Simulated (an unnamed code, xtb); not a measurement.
Relaxing a trial structure of C5H7

The starting geometry of this gas-phase doublet was built from a drawn formula by distance geometry and a force field; its bonds are those of `[CH2][C@]12C[C@H]1C2`.

```xyz
12

C    -0.1463    2.5107    2.0773
C    -0.7837    1.5972    1.1366
C    -2.0344    0.8480    1.3431
C    -0.7395    0.0970    1.5026
C     0.0002    0.5719    0.3491
H    -0.8266    2.9411    2.8399
H     0.8737    2.8051    1.9789
H    -2.6164    0.5539    0.4739
H    -2.6440    1.0406    2.2050
H    -0.2593   -0.0770    2.5279
H    -0.3627    0.2559   -0.6097
H     1.0762    0.5843    0.3655
```

Problem. Predict what becomes of its bonds when it is optimised with r2SCAN-D4/def2-SVP.

Solution. It keeps its bonds, and is `[CH2][C@]12C[C@H]1C2`.

The energy falls by 0.39 eV over 8 steps:

| step | E − E(last) (eV) |
| --- | --- |
| 1 | 0.388 |
| 2 | 0.103 |
| 3 | 0.024 |
| 4 | 0.002 |
| 5 | 0.000 |
| 6 | 0.000 |
| 7 | 0.000 |
| 8 | 0.000 |

Final geometry (Å):

```xyz
12

C    -0.1971    2.6245    2.0146
C    -0.7079    1.5516    1.2440
C    -2.0016    0.8027    1.3767
C    -0.7566   -0.0066    1.5271
C     0.0137    0.5586    0.3805
H    -0.8308    3.1374    2.7410
H     0.8444    2.9358    1.9114
H    -2.6069    0.6452    0.4681
H    -2.5967    1.0018    2.2769
H    -0.3589   -0.4498    2.4407
H    -0.3737    0.3745   -0.6357
H     1.1092    0.5532    0.4450
```

From the same start GFN2-xTB ends elsewhere, at `C=C1C[CH]C1`.

No frequencies were run, so the end isn't proven a minimum. Open shells are spin-unrestricted. Run with the unnamed code, 88 s on 2 threads of AMD EPYC 7R43 64-Core Processor (Zen 3) (shared host).
